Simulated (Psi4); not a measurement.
# CCSD(T)/6-31G(d) (spherical functions) run of C5H7N (1-methylpyrrole)

Aim: the energy change on altering one bond length of C5H7N (1-methylpyrrole) at CCSD(T)/6-31G* (spherical functions), from 2 runs. 

The results are computed with Psi4 1.11.

## (1) The structure to begin with

C5H7N has 13 atoms, charge 0, and is taken as a singlet. As SMILES, `Cn1cccc1`. Geometry: relaxed at PBE0-D4/def2-TZVP.

Bond lengths: C1–N2 1.438 Å, N2–C3 1.364 Å, C3–C4 1.372 Å, C4–C5 1.415 Å, N2–C6 1.364 Å, C5–C6 1.372 Å, C1–H7 1.094 Å, C1–H8 1.090 Å, C1–H9 1.090 Å, C3–H10 1.079 Å, C4–H11 1.079 Å, C5–H12 1.079 Å, C6–H13 1.079 Å. Some angles: C1–N2–C3 125.4°, C1–N2–C6 125.4°, C3–N2–C6 109.1°, N2–C3–C4 108.3°, C3–C4–C5 107.1°, C4–C5–C6 107.1°, N2–C6–C5 108.3°, N2–C1–H7 111.6°, N2–C1–H8 109.7°, N2–C1–H9 109.7°.

## (2) The energy at CCSD(T)/6-31G(d) (spherical functions)

c5h7n.xyz

```xyz
13
C5H7N
C     -0.253030    -0.788910     1.668190
N     -0.099940    -0.191970     0.369000
C      0.417730    -0.813460    -0.728880
C      0.493770     0.102360    -1.747980
C      0.006530     1.329920    -1.241370
C     -0.347560     1.114540     0.066800
H      0.652770    -0.679760     2.271750
H     -0.476170    -1.850750     1.560710
H     -1.083070    -0.316370     2.194080
H      0.686670    -1.857600    -0.695800
H      0.847980    -0.093640    -2.747810
H     -0.087130     2.262390    -1.775470
H     -0.758550     1.783240     0.806770
```

c5h7n_ase.py

```python
import numpy as np
from ase.calculators.psi4 import Psi4
from ase.io import read

mol = read('c5h7n.xyz')
calc = Psi4(atoms=mol, method='ccsd(t)', basis='6-31G*', memory='1600MB', num_threads=1, charge=0, multiplicity=1, label='psi4-calc')
calc.psi4.set_options({'puream': True, 'e_convergence': 1e-09, 'd_convergence': 1e-08, 'scf_type': 'pk', 'num_frozen_docc': 6})
mol.calc = calc

print(f'energy: {mol.get_potential_energy():.6f} eV')
```

Started as:

```sh
python c5h7n_ase.py
```

psi4-calc.dat:

```text
[...]
  Running in c1 symmetry.
[...]
  Nuclear repulsion =  224.974682542147491
[...]
  Multiplicity = 1
[...]
  Nalpha       = 22
  Nbeta        = 22
[...]
    Number of basis functions: 98
[...]
   @RHF iter   1:  -247.72997718476353   -2.80282e-01   4.05021e-03 DIIS/ADIIS
[...]
   @RHF iter  13:  -247.83713270843060   -9.66338e-13   1.33641e-09 DIIS
[...]
    Orbital Energies [Eh]
    ---------------------
    Doubly Occupied:
       1A    -15.601465     2A    -11.267269     3A    -11.237640
       4A    -11.237600     5A    -11.196941     6A    -11.195912
       7A     -1.299328     8A     -1.070027     9A     -0.970025
      10A     -0.930457    11A     -0.768502    12A     -0.744621
      13A     -0.705202    14A     -0.631635    15A     -0.600575
      16A     -0.568014    17A     -0.558241    18A     -0.522831
      19A     -0.517840    20A     -0.515711    21A     -0.325505
      22A     -0.286631
[...]
  @RHF Final Energy:  -247.83713270843060
   => Energetics <=
    Nuclear Repulsion Energy =            224.9746825421474909
    One-Electron Energy =                -780.1196848861045510
    Two-Electron Energy =                 307.3078696355264015
    Total Energy =                       -247.8371327084306017
[...]
 Multipole Moments:
 ------------------------------------------------------------------------------------
     Multipole            Electronic (a.u.)      Nuclear  (a.u.)        Total (a.u.)
 ------------------------------------------------------------------------------------
 L = 1.  Multiply by 2.5417464519 to convert [e a0] to [Debye]
 Dipole X            :          0.2628427           -0.3808784           -0.1180357
 Dipole Y            :          0.9929878           -1.3431004           -0.3501127
 Dipole Z            :         -2.1533246            2.8882927            0.7349681
 Magnitude           :                                                    0.8226113
[...]
      * MP2 total energy                      = -248.633902513580523
[...]
      * CCSD total energy                     = -248.673717846052512
[...]
      * CCSD(T) total energy                  = -248.706224024860347
```

On the terminal:

```text
energy: -6767.641069 eV
```

Run time: 87 s. Hardware: 1 thread of AMD EPYC 7R32 (Zen 2), shared host; peak memory 0.76 GiB.

## (3) The distorted shape

c5h7n.inp

```
memory 1.6 GB

molecule molecule1 {
  0 1
  C     -0.219558    -0.629628     1.684313
  N     -0.066468    -0.032688     0.385123
  C      0.451202    -0.654178    -0.712757
  C      0.527242     0.261642    -1.731857
  C      0.040002     1.489202    -1.225247
  C     -0.314088     1.273822     0.082923
  H      0.686242    -0.520478     2.287873
  H     -0.476170    -1.850750     1.560710
  H     -1.049598    -0.157088     2.210203
  H      0.720142    -1.698318    -0.679677
  H      0.881452     0.065642    -2.731687
  H     -0.053658     2.421672    -1.759347
  H     -0.725078     1.942522     0.822893
  symmetry c1
  no_reorient
  no_com
}

set {
  puream true
  e_convergence 1e-09
  d_convergence 1e-08
  scf_type pk
  num_frozen_docc 6
}

energy("ccsd(t)/6-31G*")
```

Started as:

```sh
psi4 c5h7n.inp c5h7n.out -n 1
```

c5h7n.out:

```text
[...]
  Running in c1 symmetry.
[...]
  Nuclear repulsion =  224.340659619772623
[...]
  Multiplicity = 1
[...]
  Nalpha       = 22
  Nbeta        = 22
[...]
    Number of basis functions: 98
[...]
   @RHF iter   1:  -247.71460794240832   -3.59694e-01   4.03184e-03 DIIS/ADIIS
[...]
   @RHF iter  13:  -247.82238735970921   -3.04112e-12   5.22187e-09 DIIS
[...]
    Orbital Energies [Eh]
    ---------------------
    Doubly Occupied:
       1A    -15.603452     2A    -11.285819     3A    -11.239184
       4A    -11.238243     5A    -11.197967     6A    -11.196865
       7A     -1.300435     8A     -1.068126     9A     -0.970928
      10A     -0.922013    11A     -0.768605    12A     -0.744130
      13A     -0.703963    14A     -0.630304    15A     -0.589303
      16A     -0.569010    17A     -0.553822    18A     -0.520891
      19A     -0.518064    20A     -0.505787    21A     -0.326363
      22A     -0.287526
[...]
  @RHF Final Energy:  -247.82238735970921
   => Energetics <=
    Nuclear Repulsion Energy =            224.3406596197726230
    One-Electron Energy =                -778.8444915105155815
    Two-Electron Energy =                 306.6814445310337192
    Total Energy =                       -247.8223873597092393
[...]
 Multipole Moments:
 ------------------------------------------------------------------------------------
     Multipole            Electronic (a.u.)      Nuclear  (a.u.)        Total (a.u.)
 ------------------------------------------------------------------------------------
 L = 1.  Multiply by 2.5417464519 to convert [e a0] to [Debye]
 Dipole X            :         -4.6882311            4.5860932           -0.1021379
 Dipole Y            :        -19.9818646           19.6900883           -0.2917764
 Dipole Z            :         13.9621254          -13.2449411            0.7171843
 Magnitude           :                                                    0.7809730
[...]
      * MP2 total energy                      = -248.621436148278519
[...]
      * CCSD total energy                     = -248.662043946913371
[...]
      * CCSD(T) total energy                  = -248.694923384980598
[...]
```

It took 90 s on 1 thread of AMD EPYC 7R32 (Zen 2), shared host; peak memory 0.76 GiB.

## (4) Outcome

At CCSD(T)/6-31G* (spherical functions), 6 core orbitals frozen:

| quantity | value |
| --- | --- |
| first shape: total energy | -248.70622 Eh |
| first shape: HOMO energy (Hartree–Fock orbitals) | -7.80 eV |
| first shape: LUMO energy (Hartree–Fock orbitals) | 5.38 eV |
| first shape: HOMO–LUMO gap (Hartree–Fock orbitals) | 13.18 eV |
| first shape: correlation energy (6 core orbitals frozen) | -869.1 mEh |
| first shape: (T) correction | -32.51 mEh |
| first shape: T1 diagnostic | 0.011 |
| distorted shape: total energy | -248.69492 Eh |
| distorted shape: HOMO energy (Hartree–Fock orbitals) | -7.82 eV |
| distorted shape: LUMO energy (Hartree–Fock orbitals) | 5.28 eV |
| distorted shape: HOMO–LUMO gap (Hartree–Fock orbitals) | 13.10 eV |
| distorted shape: correlation energy (6 core orbitals frozen) | -872.5 mEh |
| distorted shape: (T) correction | -32.88 mEh |
| distorted shape: T1 diagnostic | 0.011 |
| energy change with the C1–H8 bond stretched from 1.090 to 1.254 Å | 0.308 eV |

With the C1–H8 bond stretched from 1.090 to 1.254 Å the energy rises by 0.31 eV (7.1 kcal/mol). The first shape isn't relaxed at this level, so the change isn't measured from a minimum. The triples (first shape) make up 3.7 % of the correlation energy. The triples (distorted shape) make up 3.8 % of the correlation energy.
